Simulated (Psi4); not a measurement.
**BSiH5 (BH2(SiH3)): FNO-CCSD(T)/aug-cc-pVDZ (occ tolerance 0.0001, sweep point 3)**

What is the energy change on altering one bond length of BSiH5 (BH2(SiH3)) at FNO-CCSD(T)/aug-cc-pVDZ (occ tolerance 0.0001, sweep point 3)? The job is set up through a Python script.

The calculation is run with Psi4 1.11.

## 1. Starting point

The species is BSiH5 (7 atoms), meant as a singlet with charge 0. As SMILES, `[H]B([H])[SiH3]`. The coordinates come from a GFN2-xTB relaxation.

Bond lengths: B1–Si4 1.956 Å, B1–H2 1.170 Å, B1–H3 1.170 Å, Si4–H5 1.472 Å, Si4–H6 1.472 Å, Si4–H7 1.474 Å. Angles: B1–Si4–H5 115.1°, B1–Si4–H6 115.2°, B1–Si4–H7 111.4°, H2–B1–Si4 121.7°, H3–B1–Si4 121.7°, H5–Si4–H6 104.4°, H5–Si4–H7 104.9°, H6–Si4–H7 104.9°, H2–B1–H3 116.6°.

## 2. The energy at FNO-CCSD(T)/aug-cc-pVDZ (occ tolerance 0.0001, sweep point 3)

Input file run.py:

```python
import psi4

psi4.set_memory(1600000000)
psi4.set_num_threads(1)
psi4.set_output_file('run.log', False)

mol = psi4.geometry("""
B      0.595540     1.038560     0.005960
H      1.765140     1.076930     0.027400
H      0.039220     2.066980    -0.048000
Si    -0.377680    -0.657970     0.018400
H     -1.713750    -0.605710     0.632990
H      0.300530    -1.764180     0.713070
H     -0.608990    -1.154610    -1.349820
symmetry c1
""")

psi4.set_options(dict(basis='aug-cc-pVDZ', puream=True, scf_type='pk', num_frozen_docc=6, occ_tolerance=0.0001))

E = psi4.energy("fno-ccsd(t)")
print('E =', round(E, 9))
```

On the command line:

```
$ python run.py
```

run.log:

```text
cheurer,

    h
    h
    h

    -----------------------------------------------------------------------

    Memory:     1.5 GiB
    Threads:    1
                ecpint, einsums, f̶o̶r̶t̶e̶, gauxc, gcp, g̶d̶m̶a̶, geometric, g̶p̶u̶_̶d̶f̶c̶c̶,
                i̶n̶t̶e̶g̶r̶a̶t̶o̶r̶x̶x̶, i̶p̶i̶, libefp, m̶d̶i̶, m̶p̶2̶d̶, m̶r̶c̶c̶, ooo,
                o̶p̶e̶n̶f̶e̶r̶m̶i̶o̶n̶p̶s̶i̶4̶, pcmsolver, p̶s̶i̶4̶f̶o̶c̶k̶c̶i̶, p̶s̶i̶x̶a̶s̶,
                p̶y̶e̶i̶n̶s̶u̶m̶s̶, r̶e̶s̶p̶, s̶i̶m̶i̶n̶t̶, s̶n̶s̶m̶p̶2̶,
                v̶2̶r̶d̶m̶_̶c̶a̶s̶s̶c̶f̶

   => Loading Basis Set <=

    Name: AUG-CC-PVDZ
    Role: ORBITAL
    Keyword: BASIS

         ---------------------------------------------------------
                                   SCF
                              RHF Reference
                        1 Threads,   1525 MiB Core
         ---------------------------------------------------------

  ==> Geometry <==

    Molecular point group: c1
    Full point group: C1

    Geometry (in Angstrom), charge = 0, multiplicity = 1:

       Center              X                  Y                   Z               Mass
    ------------   -----------------  -----------------  -----------------  -----------------
         B            0.691607331775     1.205684648121    -0.006665457863    11.009305360000
         H            1.861207331775     1.244054648121     0.014774542137     1.007825032230
         H            0.135287331775     2.234104648121    -0.060625457863     1.007825032230
         SI          -0.281612668225    -0.490845351879     0.005774542137    27.976926534650
         H           -1.617682668225    -0.438585351879     0.620364542137     1.007825032230
         H            0.396597331775    -1.597055351879     0.700444542137     1.007825032230
         H           -0.512922668225    -0.987485351879    -1.362445457863     1.007825032230

  Running in c1 symmetry.

  Rotational constants: A =      2.25532  B =      0.37317  C =      0.35759 [cm^-1]
  Rotational constants: A =  67612.79531  B =  11187.48692  C =  10720.17755 [MHz]
  Nuclear repulsion =   48.520134215931222

  Charge       = 0
  Multiplicity = 1
  Electrons    = 24
  Nalpha       = 12
  Nbeta        = 12

  ==> Algorithm <==

  SCF Algorithm Type is PK.
  DIIS enabled.
  MOM disabled.
  Fractional occupation disabled.
  Guess Type is SAD.
  Energy threshold   = 1.00e-08
  Density threshold  = 1.00e-08
  Integral threshold = 1.00e-12

  ==> Primary Basis <==

  Basis Set: AUG-CC-PVDZ
    Blend: AUG-CC-PVDZ
    Number of shells: 45
    Number of basis functions: 95
    Number of Cartesian functions: 99
    Spherical Harmonics?: true
    Max angular momentum: 2

  ==> Integral Setup <==

  Using in-core PK algorithm.
   Calculation information:
      Number of atoms:                   7
      Number of AO shells:              45
      Number of primitives:            113
      Number of atomic orbitals:        99
      Number of basis functions:        95

      Integral cutoff                 1.00e-12
      Number of threads:                 1

  Performing in-core PK
  Using 20798160 doubles for integral storage.
  We computed 536058 shell quartets total.
  Whereas there are 536130 unique shell quartets.

  ==> DiskJK: Disk-Based J/K Matrices <==

    J tasked:                  Yes
    K tasked:                  Yes
    wK tasked:                  No
    Memory [MiB]:             1144
    Schwarz Cutoff:          1E-12

  Minimum eigenvalue in the overlap matrix is 1.1124734721E-04.
  Reciprocal condition number of the overlap matrix is 1.1962465963E-05.
    Using symmetric orthogonalization.

  ==> Pre-Iterations <==

  SCF Guess: Superposition of Atomic Densities via on-the-fly atomic UHF (no occupation information).

   -------------------------
    Irrep   Nso     Nmo
   -------------------------
     A         95      95
   -------------------------
    Total      95      95
   -------------------------

  ==> Iterations <==

                        Total Energy        Delta E     RMS |[F,P]|

   @RHF iter SAD:  -315.69088416551438   -3.15691e+02   0.00000e+00
   @RHF iter   1:  -316.42741658802538   -7.36532e-01   1.90372e-03 DIIS/ADIIS
   @RHF iter   2:  -316.47128589110525   -4.38693e-02   6.17257e-04 DIIS/ADIIS
   @RHF iter   3:  -316.47629799214457   -5.01210e-03   2.03977e-04 DIIS/ADIIS
   @RHF iter   4:  -316.47712641923209   -8.28427e-04   3.19020e-05 DIIS
   @RHF iter   5:  -316.47714722980800   -2.08106e-05   6.53554e-06 DIIS
   @RHF iter   6:  -316.47714802692906   -7.97121e-07   1.18624e-06 DIIS
   @RHF iter   7:  -316.47714805177435   -2.48453e-08   2.39134e-07 DIIS
   @RHF iter   8:  -316.47714805279497   -1.02062e-09   5.60273e-08 DIIS
   @RHF iter   9:  -316.47714805287166   -7.66818e-11   2.09607e-08 DIIS
   @RHF iter  10:  -316.47714805288649   -1.48361e-11   7.57629e-09 DIIS
  Energy and wave function converged.

  ==> Post-Iterations <==

    Orbital Energies [Eh]
    ---------------------

    Doubly Occupied:

       1A    -68.759515     2A     -7.618039     3A     -6.112465
       4A     -4.218447     5A     -4.218184     6A     -4.217960
       7A     -0.759435     8A     -0.662409     9A     -0.519339
      10A     -0.475709    11A     -0.460109    12A     -0.431914

    Virtual:

      13A      0.024553    14A      0.039221    15A      0.045173
      16A      0.051963    17A      0.074023    18A      0.075401
      19A      0.077056    20A      0.080739    21A      0.094258
      22A      0.096702    23A      0.115096    24A      0.132252
      25A      0.143004    26A      0.174812    27A      0.191339
      28A      0.209354    29A      0.218489    30A      0.232217
      31A      0.265559    32A      0.269441    33A      0.283512
      34A      0.296405    35A      0.332414    36A      0.336376
      37A      0.360057    38A      0.375299    39A      0.379686
      40A      0.393143    41A      0.417333    42A      0.427852
      43A      0.443217    44A      0.450069    45A      0.457984
      46A      0.486586    47A      0.495719    48A      0.520760
      49A      0.552318    50A      0.552588    51A      0.571990
      52A      0.574101    53A      0.587759    54A      0.620755
      55A      0.629340    56A      0.644751    57A      0.666172
      58A      0.680999    59A      0.717541    60A      0.728912
      61A      0.753694    62A      0.760177    63A      0.819024
      64A      0.819937    65A      0.870957    66A      0.949119
      67A      1.011316    68A      1.017273    69A      1.032025
      70A      1.111868    71A      1.138822    72A      1.176623
      73A      1.215500    74A      1.276298    75A      1.326749
      76A      1.420415    77A      1.452407    78A      1.584789
      79A      1.657096    80A      1.727914    81A      1.807568
      82A      1.883250    83A      1.907772    84A      2.057051
      85A      2.065139    86A      2.081063    87A      2.152973
      88A      2.157878    89A      2.222792    90A      2.263296
      91A      2.337155    92A      2.369128    93A      2.475180
      94A      2.661931    95A      2.696842

    Final Occupation by Irrep:
              A
    DOCC [    12 ]
    NA   [    12 ]
    NB   [    12 ]

  @RHF Final Energy:  -316.47714805288649

   => Energetics <=

    Nuclear Repulsion Energy =             48.5201342159312219
    One-Electron Energy =                -533.0875153191014988
    Two-Electron Energy =                 168.0902330502838424
    Total Energy =                       -316.4771480528864913

Computation Completed

Properties will be evaluated at   0.000000,   0.000000,   0.000000 [a0]

Properties computed using the SCF density matrix

 Multipole Moments:

 ------------------------------------------------------------------------------------
     Multipole            Electronic (a.u.)      Nuclear  (a.u.)        Total (a.u.)
 ------------------------------------------------------------------------------------

 L = 1.  Multiply by 2.5417464519 to convert [e a0] to [Debye]
 Dipole X            :          0.5676263           -0.4196213            0.1480049
 Dipole Y            :          0.9913871           -0.7339289            0.2574582
 Dipole Z            :          0.0853251           -0.0755342            0.0097909
 Magnitude           :                                                    0.2971297

 ------------------------------------------------------------------------------------

	total time  =          2 seconds =       0.03 minutes
 MINTS: Wrapper to libmints.

   Calculation information:
      Number of threads:                 1
      Number of atoms:                   7
      Number of AO shells:              45
      Number of SO shells:              45
      Number of primitives:            113
      Number of atomic orbitals:        99
      Number of basis functions:        95

      Number of irreps:                  1
      Integral cutoff                 1.00e-12
      Number of functions per irrep: [  95 ]

 OEINTS: Overlap, kinetic, potential, dipole, and quadrupole integrals
         stored in file 35.

      Computing two-electron integrals...done
      Computed 10290957 non-zero two-electron integrals.
        Stored in file 33.

        *******************************************************
        *                                                     *
        *               Frozen Natural Orbitals               *
        *                                                     *
        *******************************************************

        ==> Transform (OV|OV) integrals <==

	Presorting SO-basis two-electron integrals.
	Sorting File: SO Ints (nn|nn) nbuckets = 1
	Constructing frozen core operators
	Starting first half-transformation.
	Sorting half-transformed integrals.
	First half integral transformation complete.
	Starting second half-transformation.
	Two-electron integral transformation complete.

        ==> Build MP2 amplitudes, OPDM, and NOs <==

        OS MP2 correlation energy:            -0.170444926148
        SS MP2 correlation energy:            -0.026650291137
        MP2 correlation energy:               -0.197095217285
      * MP2 total energy:                   -316.674243270171

        Cutoff for significant NO occupancy: 1.000e-04

        No. virtuals per irrep (original):  [  83 ]
        No. virtuals per irrep (truncated): [  52 ]

        Retaining 52 of 83 virtual orbitals.

	total time  =          1 seconds =       0.02 minutes

        ==> Transform all two-electron integrals <==

	Presorting SO-basis two-electron integrals.
	Sorting File: SO Ints (nn|nn) nbuckets = 1
	Constructing frozen core operators
	Starting first half-transformation.
	Sorting half-transformed integrals.
	First half integral transformation complete.
	Starting second half-transformation.
	Two-electron integral transformation complete.

	total time  =          2 seconds =       0.03 minutes

        **********************************************************
        *                                                        *
        *                   CCSD Integral Sort                   *
        *                                                        *
        **********************************************************

        CC integral sort will use                     86.92 mb

        Number of (ab|cd) temporary files:                2
        Number of (ab|ci) temporary files:                3
        Starting temporary file number:                 270

        Initial sort........done.

        Sort (IJ|KL)........done.
        Sort (IJ|KA) 1/2....done.
        Sort (IJ|KA) 2/2....done.
        Sort (IA|JB)........done.
        Sort (IJ|AB)........done.
        Sort (IA|BC) 1/3....done.
        Sort (IA|BC) 2/3....done.
        Sort (IA|BC) 3/3....done.
        Sort (AB|CD) 1/2....done.
        Sort (AB|CD) 2/2....done.

	total time  =          0 seconds =       0.00 minutes

        *****************************************************
        *                                                   *
        *                       CCSD                        *
        *                                                   *
        *****************************************************

  ==> Input parameters <==

        Freeze core orbitals?                 yes
        Use frozen natural orbitals?          yes
        r_convergence:                  1.000e-07
        e_convergence:                  1.000e-06
        Number of DIIS vectors:                 8
        Number of frozen core orbitals:         6
        Number of active occupied orbitals:     6
        Number of active virtual orbitals:     52
        Number of frozen virtual orbitals:     31

  ==> Memory <==

        available memory =                           1525.88 mb
        minimum memory requirements for CCSD =          2.28 mb
        (T) algorithm:                                  1.58 mb (low-memory)
        memory requirements for CCSD(T) =               1.58 mb

  ==> Define tiling <==

        v(ab,cd) diagrams will be evaluated in   1 blocks.
        v(ab,ci) diagrams will be evaluated in   1 blocks over ov2.
        v(ab,ci) diagrams will be evaluated in   1 blocks over ov.

  Allocate cpu memory (    16.77 mb).....done.
  Initialize cpu memory..................done.

  ==> MP4(SDQ) <==

        1st-order doubles amplitudes...............done.
        MP2 energy.................................done.
        MP3 energy.................................done.
        2nd-order singles and doubles amplitudes...done.
        MP4(SD)....................................done.
        MP4(Q).....................................done.

  Begin singles and doubles coupled cluster iterations

   Iter  DIIS          Energy       d(Energy)          |d(T)|     time
      0   0 1   -0.2387883753   -0.2387883753    0.0179347105        0
      1   1 1   -0.2406673894   -0.0018790141    0.0077935146        0
      2   2 1   -0.2418903557   -0.0012229663    0.0038434480        0
      3   3 1   -0.2418251330    0.0000652227    0.0008873112        0
      4   4 1   -0.2417936323    0.0000315008    0.0003566237        0
      5   5 1   -0.2418028712   -0.0000092390    0.0001063980        1
      6   6 1   -0.2418036425   -0.0000007713    0.0000239565        0
      7   7 1   -0.2418029610    0.0000006816    0.0000083673        0
      8   8 1   -0.2418029493    0.0000000117    0.0000024351        0
      9   8 2   -0.2418029884   -0.0000000391    0.0000012840        0
     10   8 3   -0.2418030011   -0.0000000127    0.0000006445        0
     11   8 4   -0.2418029933    0.0000000078    0.0000002411        0
     12   8 5   -0.2418029931    0.0000000003    0.0000000626        0

  CCSD iterations converged!

        T1 diagnostic:                         0.011845367510
        D1 diagnostic:                         0.028769795976

        OS MP2 FNO correction:                -0.001615609062
        SS MP2 FNO correction:                -0.000218916595
        MP2 FNO correction:                   -0.001834525658

        OS MP2 correlation energy:            -0.170444926148
        SS MP2 correlation energy:            -0.026650291137
        MP2 correlation energy:               -0.197095217285
      * MP2 total energy:                   -316.674243270171

        OS MP2.5 correlation energy:          -0.188241017984
        SS MP2.5 correlation energy:          -0.028133953622
        MP2.5 correlation energy:             -0.216374971606
      * MP2.5 total energy:                 -316.693523024492

        OS MP3 correlation energy:            -0.206037109820
        SS MP3 correlation energy:            -0.029617616107
        MP3 correlation energy:               -0.235654725927
      * MP3 total energy:                   -316.712802778813

        OS MP4(SDQ) correlation energy:       -0.213012241323
        SS MP4(SDQ) correlation energy:       -0.026933271064
        MP4(SDQ) correlation energy:          -0.242502336126
      * MP4(SDQ) total energy:              -316.719650389013

        OS CCSD correlation energy:           -0.214450672526
        SS CCSD correlation energy:           -0.029186846211
        CCSD correlation energy:              -0.243637518737
      * CCSD total energy:                  -316.720785571623

  Total time for CCSD iterations:        0.37 s (user)
                                         0.17 s (system)
                                            1 s (total)

  Time per iteration:                    0.03 s (user)
                                         0.01 s (system)
                                         0.08 s (total)

	total time  =          1 seconds =       0.02 minutes

        ==> Resort (ov|vv) integrals for low-memory (T) computation <==

        *******************************************************
        *                                                     *
        *                      CCSD(T)                        *
        *                                                     *
        *******************************************************

        Using low-memory algorithm.

        num_threads:                      1
        available memory:        1525.88 mb
        memory requirements:        1.58 mb

        Number of abc combinations: 24804

        Computing (T) correction...

        % complete  total time
              10.0         0 s
              20.0         0 s
              30.0         1 s
              40.0         1 s
              50.0         1 s
              60.0         1 s
              70.0         1 s
              80.0         1 s
              90.0         1 s

        (T) energy                            -0.005407044025

        CCSD(T) correlation energy            -0.249044562762
      * CCSD(T) total energy                -316.726192615649

	total time  =          1 seconds =       0.02 minutes
```

Standard output:

```text
E = -316.726192616
```

Run time: 9.3 s. Hardware: 1 thread of AMD EPYC 9R45 (Zen 5), shared host; peak memory 0.65 GiB.

(Continued in part 2 of 2.)
